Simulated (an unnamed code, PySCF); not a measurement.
Complex: CH4O (SMILES CO) (first 6 atoms) with CH4O (SMILES CO); geometry from B3LYP-D3(BJ)/def2-TZVP, rigid monomers moved along the line of their centres of mass till O2···H12 is 2.62 Å.
(charge 0, multiplicity 1):
```
atom    x (Å)    y (Å)    z (Å)
----  -------  -------  -------
C      0.3047  -0.5928  -0.1516
O     -0.6332   0.2390   0.5350
H      0.0647  -1.6530  -0.0359
H      1.2762  -0.4058   0.3010
H      0.3547  -0.3419  -1.2145
H     -1.5125   0.0886   0.1731
C      0.5654   0.5281   4.6707
O     -0.1249  -0.5006   3.9879
H      1.4753   0.8413   4.1431
H      0.8567   0.1374   5.6460
H     -0.0609   1.4143   4.8305
H     -0.3751  -0.1716   3.1096
```

Counterpoise-corrected where a basis set is named; no monomer relaxation. Rows marked so take none.

Rows in 6-31G* carry no dispersion term and start afresh at each structure (6-31G* with six Cartesian d functions).

Codes used: unnamed code; PySCF for 6-31G* rows, the dispersion terms. Each number belongs to the level named beside it.

Q: Estimate the interaction energy that PBE0-D4/def2-TZVPPD returns for this input.

A: -3.5 kcal/mol

Q: Predict the interaction energy from M06-2X/6-31G* (no counterpoise).

A: -4.3 kcal/mol

Q: Predict the interaction energy from BP86/6-31G* (no counterpoise).

A: -3.9 kcal/mol
